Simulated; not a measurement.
Input file:

```yaml
crystal:
  periodic: [false, false, false]
  atoms:
    - {symbol: N, position_ang: [0.083940, -0.110058, 1.691251]}
    - {symbol: N, position_ang: [-0.080954, 0.040347, 0.460127]}
    - {symbol: Si, position_ang: [-0.004317, 0.008336, -1.150689]}
    - {symbol: H, position_ang: [0.078796, 0.736435, 2.166778]}
basis:
  gaussian: {orbitals: cc-pVDZ}
magnetization: {spin_polarized: false, initial_magnetization: 1}
correlation: {active_space: {ras: {orbitals: [7, 1, 36], electrons: 15, max_holes: 2, max_particles: 2}, fixed_orbitals: true}}
accuracy: high
scf: {lower_state_search: full}
```

```sh
$ dft run in.yaml --threads 1 --pin off --events-out ev --progress --plain --max-ram 2393MiB
```

The program prints:

```
1080 factors; integrals over basis functions are off by at most 3.2e-9 eV
mean field evaluation 1: about -10836.4831 eV, gradient 2.5e1 eV
mean field evaluation 2: about -10836.4923 eV, gradient 2.5e1 eV
mean field evaluation 4: about -10838.5046 eV, gradient 3.1e0 eV
mean field evaluation 8: about -10838.5947 eV, gradient 4.8e-1 eV
mean field evaluation 16: about -10838.6218 eV, gradient 2.7e-4 eV
mean field evaluation 32: about -10838.6022 eV, gradient 1.6e0 eV
mean field evaluation 64: about -10838.5095 eV, gradient 5.6e-1 eV
mean field evaluation 96: about -10838.4738 eV, gradient 8.1e-1 eV
mean field evaluation 128: about -10838.5426 eV, gradient 9.2e-1 eV
mean field evaluation 160: about -10838.6218 eV, gradient 1.3e-5 eV
mean field -10838.62178600 eV, -398.3120039537 hartree, gradient 2.8e-8 eV, S^2 0.750000; 10 other end points of the search recorded, 0 dependent functions left out
reference -10838.62178600 eV, -398.3120039537 hartree; 15, 14 occupied and 36, 37 virtual orbitals, 1080 factors
state -10848.85000535 eV, -398.6878840818 hartree
Total energy: -10848.85000535 eV, -398.6878840818 hartree
```

Ran on 1 thread of Arm Neoverse V2, shared host: 8.5 s wall, 0.15 GiB peak host memory.
